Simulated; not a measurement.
Species: C2Cl4 (charge 0, singlet). SMILES: ClC(Cl)=C(Cl)Cl
Geometry from a B3LYP-D3(BJ)/def2-TZVP optimisation:
```xyz
6

C     -0.0004    -0.0005     0.6696
C      0.0004     0.0005    -0.6696
Cl     0.0045     1.4501     1.5909
Cl    -0.0065    -1.4527     1.5885
Cl    -0.0045    -1.4501    -1.5909
Cl     0.0065     1.4527    -1.5885
```

Wanted: vertical triplet-singlet gap, E(triplet) - E(singlet), in eV. Conventions: spin-orbit terms left out; each state is the SCF solution reached for its charge and spin; non-relativistic; 6-311+G** with 5d, 6d on Na to Ar; UHF or UKS for open shells; no dispersion term unless named. Ab initio and DFT rows: single points at B3LYP-D3(BJ) geometries. Levels can end on unlike triplets.

```csv
species,coefficient,"E at B3LYP/6-311+G**, Eh","E at B3LYP/def2-TZVPD, Eh"
"charge 0, triplet",+1,-1916.95372,-1916.98140
"charge 0, singlet",-1,-1917.08755,-1917.11185
```

 1 Eh = 27.2114 eV.

Question: Work the quantity out at each level.

Answer: 
- B3LYP/6-311+G**: the sum of coefficient times E is 0.13383 Eh, or 3.642 eV. Result: 3.64 eV.
- B3LYP/def2-TZVPD: the sum of coefficient times E is 0.13045 Eh, or 3.550 eV. Result: 3.55 eV.
